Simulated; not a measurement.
# Reading a saddle point

A first-order saddle point of CH₃FOS, closed shell, PBE0-D4/def2-TZVP, with one imaginary mode of 1252i cm⁻¹:

```xyz
7
angstrom
H -0.9617 0.6286 0.1781
O -0.4814 0.5832 -0.8836
C 0.5323 -0.1525 -0.8064
H 1.1032 -0.3011 -1.7258
S 1.0762 -0.9213 0.5896
H -0.1138 -0.2829 1.3156
F -1.1547 0.4460 1.3325
```

Computed with an electronic-structure code (basis: def2-TZVPP and def2-QZVPP); correlated methods freeze the cores. Extrapolation: Hartree–Fock as exp(−7.88 √X), correlation as X^−2.97.

(1) Which contacts change along the imaginary mode, and what lies on either side? (Judge from chemistry; the calculation decides.)

(2) Which side is lower, and how far does the saddle lie above each? (An estimate is asked for; the value comes from the calculation.)

T1 diagnostic: at most 0.019.

Answers

(1) The calculation gives: The step is CH₂OS ([OH][CH][S]) + HF → CH₂OS ([O][CH][SH]) + HF, with the molecules in contact on both sides. Shortening one way: H1–F7, S5–H6; lengthening the same way: H1–O2, H6–F7.
| pair | one side (Å) | saddle (Å) | other side (Å) |
| --- | --- | --- | --- |
| H1–F7 | 1.71 | 1.18 | 0.95 |
| S5–H6 | 2.04 | 1.53 | 1.35 |
| H1–O2 | 0.99 | 1.17 | 1.63 |
| H6–F7 | 0.96 | 1.27 | 2.09 |

(2) By the calculation: The side with H1–F7, S5–H6 short is lower by 0.65 kcal/mol; the saddle lies 13.22 kcal/mol above it and 12.57 kcal/mol above the other (CCSD(T) at an estimated basis limit (MP2 extrapolated from triple and quadruple zeta, plus CCSD(T) − MP2 in triple zeta); electronic energies).

Labels in which every atom is bracketed show which atoms are joined, not bond orders.

For scale, one of the runs: CCSD(T)/def2-TZVPP, 177 basis functions, launched by `dft run in.yaml --threads 2 --pin off --events-out ev --progress --plain --max-ram 4352MiB`. Time: 20 s of wall clock on 2 CPU threads of an AMD EPYC 9R45; the host was shared. Peak host memory: 1.7 GiB.
